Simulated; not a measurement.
**NH4+ (singlet): inputs that go wrong at scale of all distances = 1.965**

1 input is run for NH4+ (singlet) as typed; the log has to tell whether the result can be used and what must change.

The runs use an electronic-structure code, Gaussian basis; the settings change from run to run.

14 further runs of the same task are left out: 1 for a mislabelled method, 1 for a known fault of the program, 10 that didn't finish, 2 set aside as unsound or not needed.

## 1. The geometry

The geometry derives from a PBE0/def2-TZVP stationary point (not a proven minimum). All distances are scaled together.

5 atoms, charge 1, spin multiplicity 1.

Atoms are counted from 1 here; the program's logs count them from 0.

No contacts short enough for the rule that draws bonds.

## 2. Attempt 1

Contents of in.yaml:

```yaml
crystal:
  periodic: [false, false, false]
  atoms:
    - {symbol: N, position_ang: [0.000000, 0.000000, 0.000000]}
    - {symbol: H, position_ang: [1.160024, 1.163874, 1.159770]}
    - {symbol: H, position_ang: [-1.165090, -1.155904, 1.162659]}
    - {symbol: H, position_ang: [-1.157351, 1.158559, -1.167734]}
    - {symbol: H, position_ang: [1.162417, -1.166529, -1.154695]}
basis:
  gaussian: {orbitals: def2-mTZVP}
total_charge: 1
correlation: {method: sc_nevpt2, electrons: valence, active_space: {window: {electrons: 2, orbitals: 2}}}
scf: {lower_state_search: off}
magnetization: {spin_polarized: true, initial_magnetization: 0}
```

The run is started by

```console
dft run in.yaml --threads 1 --pin off --events-out ev --progress --plain --max-ram 2393MiB
```

Log:

```text
Error: invalid value for `correlation.active_space`: it starts from restricted Hartree–Fock orbitals; set hamiltonian.xc: hf without magnetization.spin_polarized
```

Run time: 0.03 s. Hardware: 1 thread of Intel Xeon Platinum 8375C at 2.90GHz, shared host.

**Diagnosis.** The run was refused. An active space is asked on unrestricted orbitals. Fix: drop spin_polarized: true.

## 3. Summary

| attempt | level | ended | cause | time |
| --- | --- | --- | --- | --- |
| 1 | NEVPT2(2,2)/def2-mTZVP | refused | an active space is asked on unrestricted orbitals | 0.03 s |

1 refused.
